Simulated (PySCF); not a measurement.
An unknown is described by computed data only.

Elements present: C, H and O. Monoisotopic mass: 81.0335 u (electron mass counted); charge +1.

| Item | Value |
| --- | --- |
| 1H NMR | chemical shifts (computed TMS as zero) by class: 5.30 (2 H), 2.64 (3 H) ppm [GIAO PBE0/pcSseg-1] |
| Triplet | lowest triplet excitation (Tamm–Dancoff): 3.80 eV [TDA CAM-B3LYP/def2-SVPD] |
| UV, strongest line | among the 10 lowest singlet transitions: S4 at 4.52 eV (274 nm, f = 0.103) [TDDFT CAM-B3LYP/def2-SVPD] |
| Rotational structure | rotational constants A, B, C: 10.661, 1.624, 1.435 GHz [PBE0-D3(BJ)/def2-SVP] |
| Valence photoelectron | vertical ionisation energy: 14.93 eV [ΔSCF CAM-B3LYP/def2-SVPD] |
| NMR, other nuclei | isotropic shieldings of nuclei other than C and H, by class: -38 (1 O) ppm [GIAO PBE0/pcSseg-1] |
| 13C NMR | chemical shifts (computed TMS as zero) by class: 160.2 (1 C), 120.5 (1 C), 44.0 (1 C), 15.3 (1 C), 6.1 (1 C) ppm [GIAO PBE0/pcSseg-1] |
| Polarisability | 58.0 au [CAM-B3LYP/def2-SVPD] |
| UV, first state | lowest singlet excitation: 4.05 eV (306 nm, f = 0.000) [TDDFT CAM-B3LYP/def2-SVPD] |

Electronic properties: PySCF, gas phase, density fitting. Levels stand in brackets. Isolated species at its PBE0-D3(BJ)/def2-SVP geometry, gas phase. NMR classes are plain means over equivalent atoms (diastereotopic ones count apart unless rotation or inversion swaps them), as if these changed places fast.

Question: Which formula fits the mass and the elements?

Answer: C5H5O (calculated 81.0335). No other formula that holds each of these elements comes within 0.0003 u with a fitting electron parity and a possible valence count.

Question: Propose a structure and show how it fits.

Answer: Numbering: `[CH3:1][C:2]#[C:3][CH2:4][C:5]#[O+:6]`. 5 carbons fall into 5 classes; from least to most shielded: triply bonded carbon [C5] (160.2 ppm), alkyne carbon [C2] (120.5 ppm), alkyne carbon [C3] (44.0 ppm), propargylic carbon [C4] (15.3 ppm), propargylic carbon [C1] (6.1 ppm). Hydrogen classes from least to most shielded: 2 H on a propargylic carbon, C4 (5.30 ppm), 3 H on a propargylic carbon, C1 (2.64 ppm). The other shieldings belong to: -38 ppm, oxygen bonded to C [O6]. S1 is mainly HOMO→LUMO (weight 0.97); the largest Löwdin shares of the orbital it empties are 0.39 on an alkyne carbon, 0.34 on an alkyne carbon, 0.10 on a propargylic carbon and 0.07 on a propargylic carbon, of the orbital it fills 0.44 on the triply bonded carbon, 0.33 on the oxygen bonded to C, 0.09 on a propargylic carbon and 0.05 on an alkyne carbon. By its constants the optimised geometry is an asymmetric top. Structure: `C(CC#CC)#[O+]`. Computed isomers that give other values at the same levels: `c1cc[o+]cc1` (lowest singlet excitation: 5.31 eV (233 nm, f = 0.144)). The assignments are read from this structure; whether some other isomer fits the data as well wasn't checked.

Wall time of the runs with 11 atoms in the input: PBE0/pcSseg-1 NMR shielding, 23 s; PBE0-D3(BJ)/def2-SVP geometry optimisation, 75 s; TDDFT CAM-B3LYP/def2-SVPD (2 runs), 45 s to 2.5 min each. They ran on one thread (processor not recorded). Each time covers all that its run computed.
